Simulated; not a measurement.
Ideal-gas functions of C₃H₅O, SMILES `[CH2]C1CO1` radical at 298.15 K and 1 bar, from a frequency run at PBE0-D4/def2-TZVP.

Molar mass 57.07 g/mol, point group C1 (symmetry number 1), electronic degeneracy 2, moments of inertia 25.742, 71.673, 78.775 u Å². Harmonic wavenumbers (cm⁻¹, unscaled): 213, 366, 413, 558, 789, 848, 908, 1009, 1087, 1152, 1164, 1192, 1273, 1400, 1468, 1514, 3092, 3142, 3178, 3184, 3289.

Use S(trans) = R[1.5 ln M + 2.5 ln T − 1.1517]; rotational temperatures θ = 24.2544 K / I; S(rot) = R[ln(√π/σ · √(T³/θAθBθC)) + 1.5]; for each mode x = 1.438777 ν̃/T, S = R[x/(eˣ − 1) − ln(1 − e⁻ˣ)] and H = RT x/(eˣ − 1); 1 cm⁻¹ = 0.0119627 kJ/mol; R = 8.31446 J/(mol·K).

Q: By hand: the entropy, in J/(mol·K).

A: Translation 159.3. Rotation: θ = 0.9422, 0.3384, 0.3079 K, giving 97.9. Vibration, mode by mode: 8.44, 4.59, 3.83, 2.21, 0.91, 0.72, 0.57, 0.38, 0.28, 0.21, 0.20, 0.18, 0.13, 0.08, 0.06, 0.05, 0.00, 0.00, 0.00, 0.00, 0.00, in all 22.8. Electronic 5.8. Sum 285.8 J/(mol·K).

Q: By hand: H − E and G − E in kJ/mol, counted from the electronic energy.

A: Zero-point energy ½ × 31239 × 0.0119627 = 186.9; thermal vibration 4.5; translation, rotation and pV give 4 RT = 9.9. H − E = 201.3 kJ/mol, and G − E = 201.3 − 298.15 × 285.8/1000 = 116.1 kJ/mol.

Vibration gives 8 % of the entropy. The sum counts one conformer and one mirror image; others add a mixing term.

Wall-clock times of runs on this molecule (9 atoms): PBE0-D4/def2-TZVP relaxation, 6 s; PBE0-D4/def2-TZVP vibrational analysis, 32 s. They ran on 4 threads of AMD EPYC 9R45. The hosts were shared, and the program was a development build.
